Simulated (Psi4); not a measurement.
# UM06-2X/6-311+G(d,p) run of C3H7 (methylethyl)

What is the energy change on altering one bond length of C3H7 (methylethyl) at UM06-2X/6-311+G**? 

The results are computed with Psi4 1.11.

3 further runs of the same task are left out: 3 set aside as unsound or not needed.

## Step 1: The system as given

The species is C3H7 (10 atoms), meant as a doublet with charge 0. As SMILES, `C[CH]C`. The shape is that of a PBE0-D4/def2-TZVP optimisation.

Bond lengths: C1–C2 1.481 Å, C2–C3 1.481 Å, C1–H4 1.096 Å, C1–H5 1.092 Å, C1–H6 1.102 Å, C2–H7 1.084 Å, C3–H8 1.096 Å, C3–H9 1.092 Å, C3–H10 1.102 Å. Some angles: C1–C2–C3 120.7°, C1–C2–H7 119.0°, C3–C2–H7 119.0°, C2–C1–H4 111.4°, C2–C1–H5 112.2°, C2–C1–H6 111.9°, C2–C3–H8 111.4°, C2–C3–H9 112.2°, C2–C3–H10 111.9°, H4–C1–H5 108.1°.

## Step 2: A single-point energy at UM06-2X/6-311+G(d,p)

File run.py:

```python
import psi4

psi4.set_memory('1600 MB')
psi4.set_num_threads(1)
psi4.set_output_file('run.log', False)

mol = psi4.geometry("""
0 2
C
C 1 1.480903
C 2 1.480946 1 120.69243
H 1 1.096392 2 111.4187 3 -47.93487
H 1 1.091673 4 108.11374 2 123.67582
H 1 1.101967 5 107.01887 4 -113.72386
H 2 1.084159 1 119.00379 5 23.88601
H 3 1.09645 2 111.42036 7 -145.24352
H 3 1.091566 8 108.11541 2 -123.69202
H 3 1.102037 9 107.01361 8 113.71074
symmetry c1
no_reorient
no_com
""")

options = {'basis': '6-311+G**', 'reference': 'uks', 'puream': True, 'e_convergence': 1e-09, 'd_convergence': 1e-08, 'scf_type': 'pk', 'dft_radial_points': 99, 'dft_spherical_points': 590, 'maxiter': 100}
psi4.set_options(options)

e_tot, wfn = psi4.energy('m06-2x', return_wfn=True)
psi4.oeprop(wfn, 'MAYER_INDICES', 'QUADRUPOLE', 'LOWDIN_CHARGES')
print(f'total energy {e_tot:.8f} hartree = {e_tot * 27.211386:.5f} eV')
```

Launch:

```sh
$ python run.py
```

run.log, shortened:

```text
[...]
  Running in c1 symmetry.
[...]
  Nuclear repulsion =   75.722083616104257
[...]
  Multiplicity = 2
[...]
  Nalpha       = 13
  Nbeta        = 12
[...]
    Number of basis functions: 108
[...]
   @UKS iter   1:  -118.11493301899110   -3.00896e-01   7.20953e-03 DIIS/ADIIS
[...]
   @UKS iter  12:  -118.43552120702591   -2.04636e-12   4.10213e-09 DIIS
[...]
   @S^2 Observed:                7.552079910E-01
[...]
    Orbital Energies [Eh]
    ---------------------
    Alpha Occupied:
       1A    -10.537303     2A    -10.526272     3A    -10.526250
       4A     -0.884015     5A     -0.783477     6A     -0.652156
       7A     -0.525864     8A     -0.500078     9A     -0.477022
      10A     -0.449648    11A     -0.416664    12A     -0.409657
      13A     -0.234804
    Alpha Virtual:
      14A      0.021678    15A      0.037954    16A      0.042777
      17A      0.054188    18A      0.071717    19A      0.077579
      20A      0.083600    21A      0.099328    22A      0.116344
      23A      0.126864    24A      0.142594    25A      0.143431
[...]
  @UKS Final Energy:  -118.43552120702591
   => Energetics <=
    Nuclear Repulsion Energy =             75.7220836161042570
    One-Electron Energy =                -307.3649975168121955
    Two-Electron Energy =                 122.2849480587101567
    DFT Exchange-Correlation Energy =      -9.0775553650281466
    Empirical Dispersion Energy =           0.0000000000000000
    VV10 Nonlocal Energy =                  0.0000000000000000
    Total Energy =                       -118.4355212070259142
[...]
 Multipole Moments:
 ------------------------------------------------------------------------------------
     Multipole            Electronic (a.u.)      Nuclear  (a.u.)        Total (a.u.)
 ------------------------------------------------------------------------------------
 L = 1.  Multiply by 2.5417464519 to convert [e a0] to [Debye]
 Dipole X            :          0.1237300           -0.1977489           -0.0740189
 Dipole Y            :          0.7534204           -0.8047478           -0.0513273
 Dipole Z            :          0.4288788           -0.4580966           -0.0292178
 Magnitude           :                                                    0.0946941
 L = 2.  Multiply by 1.3450342976 to convert [e a0^2] to [Debye ang]
 Quadrupole XX       :        -27.4610176           11.1447866          -16.3162311
 Quadrupole XY       :          0.7721660           -1.0060171           -0.2338511
[...]
```

The script printed:

```text
total energy -118.43552121 hartree = -3222.79468 eV
```

It took 2 min on 1 thread of Intel Xeon at 2.70GHz, shared host; peak memory 0.62 GiB.

## Step 3: The distorted shape

File c3h7.xyz:

```xyz
10
C3H7
C     -1.267827     1.409406    -0.846059
C     -0.175027     0.484706    -0.466859
C     -0.134527    -0.124794     0.882241
H     -2.249427     0.999406    -0.580659
H     -1.269327     1.628306    -1.915559
H     -1.190427     2.374306    -0.319459
H      0.704373     0.423306    -1.097959
H     -1.107727    -0.546194     1.160641
H      1.208800    -1.552900     1.010400
H      0.107873     0.616706     1.660641
```

File run_ase.py:

```python
import numpy as np
from ase.calculators.psi4 import Psi4
from ase.io import read

mol = read('c3h7.xyz')
calc = Psi4(atoms=mol, method='m06-2x', basis='6-311+G**', memory='1600MB', num_threads=1, charge=0, multiplicity=2, label='calc', reference='uks')
calc.psi4.set_options({'puream': True, 'e_convergence': 1e-09, 'd_convergence': 1e-08, 'scf_type': 'pk', 'dft_radial_points': 99, 'dft_spherical_points': 590, 'maxiter': 100})
mol.calc = calc

print(f'energy: {mol.get_potential_energy():.6f} eV')
```

Launch:

```sh
$ python run_ase.py
```

calc.dat, shortened:

```text
[...]
  Running in c1 symmetry.
[...]
  Nuclear repulsion =   73.606337203305316
[...]
  Multiplicity = 2
[...]
  Nalpha       = 13
  Nbeta        = 12
[...]
    Number of basis functions: 108
[...]
   @UKS iter   1:  -117.85662411714051   -2.89153e-01   7.81481e-03 ADIIS/DIIS
[...]
   @UKS iter  17:  -118.30650448353254   -6.69331e-12   5.73731e-09 DIIS
[...]
   @S^2 Observed:                7.834532162E-01
[...]
    Orbital Energies [Eh]
    ---------------------
    Alpha Occupied:
       1A    -10.585035     2A    -10.553457     3A    -10.540315
       4A     -0.892881     5A     -0.779096     6A     -0.657247
       7A     -0.522990     8A     -0.505780     9A     -0.478244
      10A     -0.461159    11A     -0.424091    12A     -0.333697
      13A     -0.245225
    Alpha Virtual:
      14A     -0.030402    15A      0.025513    16A      0.039678
      17A      0.050077    18A      0.052163    19A      0.071781
      20A      0.082832    21A      0.094328    22A      0.099042
      23A      0.120154    24A      0.124390    25A      0.144554
[...]
  @UKS Final Energy:  -118.30650448353254
   => Energetics <=
    Nuclear Repulsion Energy =             73.6063372033053156
    One-Electron Energy =                -302.8365234710232698
    Two-Electron Energy =                 119.9203588916649039
    DFT Exchange-Correlation Energy =      -8.9966771074794867
    Empirical Dispersion Energy =           0.0000000000000000
    VV10 Nonlocal Energy =                  0.0000000000000000
    Total Energy =                       -118.3065044835325352
[...]
 Multipole Moments:
 ------------------------------------------------------------------------------------
     Multipole            Electronic (a.u.)      Nuclear  (a.u.)        Total (a.u.)
 ------------------------------------------------------------------------------------
 L = 1.  Multiply by 2.5417464519 to convert [e a0] to [Debye]
 Dipole X            :         -0.2348542           -0.0903840           -0.3252381
 Dipole Y            :          0.6071384           -0.1453845            0.4617539
 Dipole Z            :         -0.8299705            0.7234703           -0.1065001
 Magnitude           :                                                    0.5747510
[...]
```

Standard output:

```text
energy: -3219.283963 eV
```

Wall time 2.9 min (1 thread of Intel Xeon at 2.70GHz, shared host); peak memory 0.63 GiB.

## Step 4: Summary of results

At UM06-2X/6-311+G**:

| quantity | value |
| --- | --- |
| first shape: total energy | -118.43552 Eh |
| first shape: dipole moment | 0.24 D |
| first shape: HOMO energy (highest over α and β) | -6.39 eV |
| first shape: LUMO energy (lowest over α and β) | -0.12 eV |
| first shape: ⟨S²⟩ | 0.755 |
| distorted shape: total energy | -118.30650 Eh |
| distorted shape: dipole moment | 1.46 D |
| distorted shape: HOMO energy (highest over α and β) | -6.67 eV |
| distorted shape: LUMO energy (lowest over α and β) | -0.93 eV |
| distorted shape: ⟨S²⟩ | 0.783 |
| energy change with the C3–H9 bond stretched from 1.092 to 1.965 Å | 3.511 eV |

In words: With the C3–H9 bond stretched from 1.092 to 1.965 Å the energy rises by 3.51 eV (81 kcal/mol). The first shape isn't relaxed at this level, so the change isn't measured from a minimum.
